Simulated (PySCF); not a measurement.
**One shape, several levels: triplet C3H2O**

Wanted: a comparison of 6 runs (U-r2SCAN/def2-SVPD, UBLYP/def2-SVPD, UM06-L/def2-SVPD, UPBE/def2-SVPD, UPBE0/def2-SVPD, UTPSS/def2-SVPD) of triplet C3H2O. Input form: a Python script.

The results are computed with PySCF 2.14.0.

### 1 Starting point

C3H2O: 6 atoms, total charge 0, spin state triplet. As SMILES of the parent species, `O=c1cc1`. Geometry: relaxed at GFN2-xTB. That shape belongs to the parent species and isn't relaxed for this state.

Bond lengths: O1–C2 1.189 Å, C2–C3 1.431 Å, C2–C4 1.431 Å, C3–C4 1.349 Å, C3–H5 1.067 Å, C4–H6 1.067 Å. Angles: O1–C2–C3 151.9°, O1–C2–C4 151.8°, C3–C2–C4 56.2°, C2–C3–C4 61.9°, C2–C4–C3 61.9°, C2–C3–H5 153.3°, C4–C3–H5 144.8°, C2–C4–H6 153.3°, C3–C4–H6 144.8°.

### 2 The energy at U-r2SCAN/def2-SVPD (run 1)

Contents of job.py:

```python
from pyscf import gto, dft

mol = gto.M(
    atom='''
O     -0.019610    -1.852770     0.848070
C     -0.007630    -0.771420     0.353250
C      0.593690     0.234860    -0.467590
C     -0.585820     0.517640     0.123230
H      1.362040     0.611780    -1.105630
H     -1.342660     1.259910     0.248680
''',
    spin=2,
    verbose=3,
    basis='def2-svpd',
    max_memory=1860,
)

mf = dft.UKS(mol)
mf.xc = 'r2scan'
mf.grids.level = 5
mf.conv_tol = 1e-10
mf.kernel()
if not mf.converged:
    mf = mf.newton().run(mf.mo_coeff, mf.mo_occ)

energy = mf.e_tot
print('E(%s) = %.9f' % ('R2SCAN', energy))
```

Started as:

```
$ OMP_NUM_THREADS=1 python job.py
```

Standard output:

```text
WARN: HOMO -0.101156940713069 >= LUMO -0.310680871995205

WARN: HOMO -0.0763440796167707 >= LUMO -0.163281974407677

WARN: HOMO -0.0681555185925315 >= LUMO -0.220630745866551

WARN: HOMO -0.101136078951672 >= LUMO -0.220894276503034

WARN: HOMO -0.101257972075897 >= LUMO -0.228198107266899

WARN: HOMO -0.0987260334464093 >= LUMO -0.221705817637315

WARN: HOMO -0.0988228260408244 >= LUMO -0.22134354970217

WARN: HOMO -0.0989685949743184 >= LUMO -0.221213216407746

WARN: HOMO -0.0989782814126934 >= LUMO -0.221204889420489

WARN: HOMO -0.0989774591751411 >= LUMO -0.221204031084289

WARN: HOMO -0.0989749193484837 >= LUMO -0.221202218643078

WARN: HOMO -0.0989770908147056 >= LUMO -0.221203935848127

WARN: HOMO -0.0989769178396989 >= LUMO -0.221203685463217

WARN: HOMO -0.098977269302218 >= LUMO -0.221203882201677

converged SCF energy = -190.275042417295  <S^2> = 2.0234941  2S+1 = 3.0156221
E(R2SCAN) = -190.275042417
```

Run time: 82 s. Hardware: 1 thread of Arm Neoverse V1, shared host; peak memory 0.56 GiB.

### 3 A single-point energy at UBLYP/def2-SVPD (run 2)

Contents of job.py:

```python
from pyscf import gto, dft

system = gto.M(
    atom='''
O     -0.037058    -3.501228     1.602620
C     -0.014419    -1.457773     0.667546
C      1.121912     0.443821    -0.883617
C     -1.107039     0.978198     0.232871
H      2.573883     1.156097    -2.089338
H     -2.537260     2.380885     0.469937
''',
    spin=2,
    unit='bohr',
    charge=0,
    max_memory=1860,
    verbose=3,
    basis='def2-svpd',
)

mf = dft.UKS(system, xc='blyp')
mf.conv_tol = 1e-10
mf.grids.level = 5
mf.kernel()
if not mf.converged:
    mf = mf.newton().run(mf.mo_coeff, mf.mo_occ)

e_final = mf.e_tot
print('E(%s) = %.9f' % ('BLYP', e_final))
```

Started as:

```
$ OMP_NUM_THREADS=1 python job.py
```

Standard output:

```text
WARN: HOMO -0.102519503584445 >= LUMO -0.299365614908217

WARN: HOMO -0.0527671619918602 >= LUMO -0.146078924348886

WARN: HOMO -0.04951591972844 >= LUMO -0.221343095236942

WARN: HOMO -0.086381123996802 >= LUMO -0.223666135446003

WARN: HOMO -0.0858044767244666 >= LUMO -0.232864208435829

WARN: HOMO -0.0827895014286923 >= LUMO -0.226503643836489

WARN: HOMO -0.082687014438021 >= LUMO -0.226751371159446

WARN: HOMO -0.0827571421226292 >= LUMO -0.226689640062904

WARN: HOMO -0.0827714994185715 >= LUMO -0.226673636389122

WARN: HOMO -0.0827761515500591 >= LUMO -0.22666984704182

WARN: HOMO -0.0827737654117002 >= LUMO -0.226666830118677

WARN: HOMO -0.0827752425100674 >= LUMO -0.226668192388944

WARN: HOMO -0.0827755214520951 >= LUMO -0.226667973359182

converged SCF energy = -190.331109860309  <S^2> = 2.0085341  2S+1 = 3.005684
E(BLYP) = -190.331109860
```

Wall time 30 s (1 thread of Arm Neoverse V1, shared host); peak memory 0.51 GiB.

Runs 3 to 5 aren't shown in full; the table further down has their settings and results.

### 4 A single-point energy at UTPSS/def2-SVPD (run 6)

Contents of run.py:

```python
from pyscf import gto, dft

system = gto.Mole()
system.atom = '''
O     -0.019610    -1.852770     0.848070
C     -0.007630    -0.771420     0.353250
C      0.593690     0.234860    -0.467590
C     -0.585820     0.517640     0.123230
H      1.362040     0.611780    -1.105630
H     -1.342660     1.259910     0.248680
'''
system.max_memory = 1860
system.verbose = 4
system.spin = 2
system.basis = 'def2-svpd'
system.build()

ks = dft.UKS(system, xc='tpss')
ks.grids.level = 5
ks.conv_tol = 1e-10
ks.kernel()
if not ks.converged:
    ks = ks.newton().run(ks.mo_coeff, ks.mo_occ)

energy = ks.e_tot
print('E = %.10f Eh' % energy)
```

Started as:

```
$ OMP_NUM_THREADS=1 python run.py
```

Standard output:

```text
PySCF version 2.14.0

[... 62 lines left out ...]
[... the frontier-level lines of each cycle are left out ...]
[... 11 lines left out ...]
[... 11 lines left out ...]
[... 11 lines left out ...]
[... 11 lines left out ...]
[... 1 line left out ...]
cycle= 10 E= -190.41794214768  delta_E= -9.27e-08  |g|= 3.98e-05  |ddm|= 0.000743


cycle= 11 E= -190.41794214879  delta_E= -1.11e-09  |g|= 1.07e-05  |ddm|= 0.000101


cycle= 12 E= -190.417942148825  delta_E= -3.47e-11  |g|= 7.21e-06  |ddm|= 2.54e-05


Extra cycle  E= -190.417942148706  delta_E= 1.19e-10  |g|= 1.88e-05  |ddm|= 1.98e-05
converged SCF energy = -190.417942148706  <S^2> = 2.014503  2S+1 = 3.0096531
E = -190.4179421487 Eh
```

It took 78 s on 1 thread of Arm Neoverse V1, shared host; peak memory 0.56 GiB.

### 5 Overview of the runs

```csv
run,level,energy (Eh),dipole moment (D),HOMO energy (eV),⟨S²⟩,wall time
1,U-r2SCAN/def2-SVPD,-190.275042,1.22,-2.69,2.023,82 s
2,UBLYP/def2-SVPD,-190.331110,1.24,-2.25,2.009,30 s
3,UM06-L/def2-SVPD,-190.361055,1.23,-2.46,2.017,82 s
4,UPBE/def2-SVPD,-190.164582,1.23,-2.40,2.009,30 s
5,UPBE0/def2-SVPD,-190.162396,1.21,-3.58,2.021,34 s
6,UTPSS/def2-SVPD,-190.417942,1.20,-2.42,2.015,78 s
```

### 6 Outcome

| quantity | value |
| --- | --- |
| run 6: total energy | -190.41794 Eh |
| run 6: dipole moment | 1.20 D |
| run 6: HOMO energy (highest over α and β) | -2.42 eV |
| run 6: ⟨S²⟩ | 2.015 |

In words: The dipole moment (its size) runs from 1.20 D (UTPSS/def2-SVPD) to 1.24 D (UBLYP/def2-SVPD). Totals of different functionals can't be ranked against each other. All runs together took 5.6 min, the longest 82 s.
